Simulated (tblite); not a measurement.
Species: C3H7P.
Numbering: `[CH2:1]=[CH:2][PH:3][CH3:4]` (hydrogens: H5, H6 on C1; H7 on C2; H8 on P3; H9, H10, H11 on C4)

Structure used (GFN2-xTB), in Å, numbered top down from 1:
```
atom  x, y, z in Å
C1     1.9556   -0.1723   -0.5852
C2     0.9490   -0.3394    0.2567
P3    -0.2876    0.9240    0.6772
C4    -1.7952   -0.0153    0.1355
H5     2.0918    0.7483   -1.1301
H6     2.6875   -0.9444   -0.7619
H7     0.8450   -1.2635    0.8149
H8    -0.1411    1.6585   -0.5065
H9    -1.6531   -0.4638   -0.8459
H10   -2.6413    0.6683    0.1088
H11   -2.0052   -0.7976    0.8639
```

Level: GFN2-xTB in tblite, geometry and Hessian alike; calculated harmonic values, unscaled, isolated species. This tight-binding method is rough: wavenumbers can miss measured ones by several per cent, in bad cases by 10 to 20. Modes of hydrogen on phosphorus can be 10 to 20 % off. One conformer, not necessarily the lowest.

Harmonic wavenumbers (cm⁻¹): 71.5, 172.4, 218.6, 344.2, 546.1, 687.7, 729.6, 735.6, 844.8, 886.0, 899.1, 979.5, 1008.6, 1023.0, 1245.7, 1316.1, 1400.9, 1447.0, 1454.7, 1659.3, 2252.3, 3002.2, 3005.0, 3017.6, 3021.5, 3081.6, 3105.4.

A = 13057, B = 3515, C = 3110 MHz; mass 74.029 u (most abundant isotopes); point group C1, symmetry number 1.

Task: What is the zero-point energy?

Result: Half the sum of the wavenumbers: 19078 cm⁻¹ = 54.55 kcal/mol.

Task: Give the ideal-gas entropy at 500 K and 1 bar in the rigid-rotor, harmonic-oscillator model (classical rotation).

Result: Translation 41.42, rotation 26.77, vibration 21.73: S = 89.9 cal/(mol K).

Task: And Cp and H(500 K) − H(0)?

Result: Cp = 31.97 cal/(mol K), of which vibrations give 24.02 (their classical limit is 27 R = 53.7); H(500 K) − H(0) = 9.85 kcal/mol without the zero-point energy, 5.88 from vibrations.

Task: How do the functions run with temperature in this model?

Result: 
```csv
T (K),S (cal/(mol K)),Cp (cal/(mol K)),H − H(0) (kcal/mol),G − H(0) (kcal/mol),ln q(vib)
50,50.9,9.9,0.43,-2.11,0.15
100,58.5,12.3,0.99,-4.86,0.58
298.15,76.0,22.1,4.34,-18.33,2.69
373.15,81.4,26.1,6.15,-24.23,3.54
750,104.6,40.2,18.95,-59.47,7.97
1000,116.9,45.8,29.74,-87.19,10.80
```

q(vib) and H(0) count from the zero-point level.

Task: Blend soft modes into free rotors: weight 1/[1 + (100 cm⁻¹/ν̃)⁴] for the oscillator and the rest for a rotor with moment μB/(μ + B), μ = h/(8π²ν), B = 10⁻⁴⁴ kg m². What vibrational entropy results?

Result: 20.53 cal/(mol K) in place of 21.73, which changes −T·S at 500 K by +0.60 kcal/mol.

Task: What must be added to the electronic energy to get the Gibbs energy at 500 K and 1 bar?

Result: ZPE + [H(500 K) − H(0)] − T·S = 54.55 + 9.85 − 44.96 = 19.44 kcal/mol.

Hindered rotation and anharmonicity are outside this model. Other conformers, if any are populated, would add a mixing term that is left out. The structure is chiral; the term R ln 2 for an equal mix with its mirror image is left out.

Timing: the GFN2-xTB harmonic vibrations run behind this (11 atoms in its input) took 0.13 s of wall time on one thread of Arm Neoverse V2. The host was shared with other jobs, which can slow a run.
